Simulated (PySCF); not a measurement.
Identify the unknown among the candidates.

All candidates are C3H7NS.

* Polarisability: 69.7 au [CAM-B3LYP/def2-SVPD]
* UV, first state: lowest singlet excitation: 5.12 eV (242 nm, f = 0.004) [TDDFT CAM-B3LYP/def2-SVPD]
* 13C NMR: chemical shifts (computed TMS as zero) by class: 175.5 (1 C), 51.0 (1 C), 36.4 (1 C) ppm [GIAO CAM-B3LYP/pcSseg-2]
* Rotational structure: rotational constants A, B, C: 14.197, 1.604, 1.531 GHz [PBE0-D3(BJ)/def2-SVP]
* Triplet: lowest triplet excitation (Tamm–Dancoff): 4.33 eV [TDA CAM-B3LYP/def2-SVPD]
* Valence photoelectron: vertical ionisation energy: 9.38 eV [ΔSCF CAM-B3LYP/def2-SVPD]

The electronic properties come from PySCF, for the isolated species, density fitting. Levels stand in brackets. One conformer (not necessarily the lowest) at the PBE0-D3(BJ)/def2-SVP geometry, without solvent, vibrations or thermal averaging. Each NMR value is the plain mean over a class of atoms that symmetry, rotation or inversion makes alike.

Question: Which candidate is it?
A. `CNC(C)=S`
B. `C=NCCS`
C. `C/N=C/CS`

Answer: C. It is `C/N=C/CS`. Numbering: `[CH3:1]/[N:2]=[CH:3]/[CH2:4][SH:5]`. Its formula, C3H7NS, gives 1 degree of unsaturation: 0 rings and 1 π bond in the structure found. 3 carbons fall into 3 classes; from least to most shielded: imine carbon [C3] (175.5 ppm), N-methyl carbon [C1] (51.0 ppm), sp3 carbon bound to sulfur [C4] (36.4 ppm). The first electron is taken from the HOMO, whose largest Löwdin shares are 0.71 on the thiol sulfur, 0.10 on the sp3 carbon bound to sulfur, 0.06 on the S–H hydrogen and 0.05 on the imine carbon. The optimised geometry has point group C1 and is an asymmetric top.

The others, at the same levels:
- `CNC(C)=S` fails: its computed lowest singlet excitation is 3.50 eV (354 nm, f = 0.000) (against 5.12 eV), vertical ionisation energy is 8.15 eV (against 9.38 eV) and lowest triplet excitation (Tamm–Dancoff) is 3.19 eV (against 4.33 eV).
- `C=NCCS` fails: its computed lowest singlet excitation is 4.95 eV (250 nm, f = 0.002) (against 5.12 eV), static isotropic polarisability is 66.7 au (against 69.7 au) and rotational constant A is 7.410 GHz (against 14.197 GHz).

Each candidate is one conformer, not necessarily the lowest. Dipoles, sizes and rotational constants follow the conformer. The torsions of the flexible species, by atom-mapped SMILES:
- `[CH3:1]/[N:2]=[CH:3]/[CH2:4][SH:5]`: N2–C3–C4–S5 115°, H–S5–C4–C3 -63°
- `[CH3:1][NH:2][C:3]([CH3:4])=[S:5]`: C1–N2–C3–C4 179°
- `[CH2:1]=[N:2][CH2:3][CH2:4][SH:5]`: C1–N2–C3–C4 123°, N2–C3–C4–S5 -67°, H–S5–C4–C3 65°

Wall time of the runs with 12 atoms in the input: PBE0-D3(BJ)/def2-SVP geometry optimisation (2 runs), 17 to 26 s each; CAM-B3LYP/pcSseg-2 NMR shielding, 51 s; TDDFT CAM-B3LYP/def2-SVPD (3 runs), 52 s to 1.8 min each. They ran on one thread (processor not recorded). Each time covers all that its run computed.
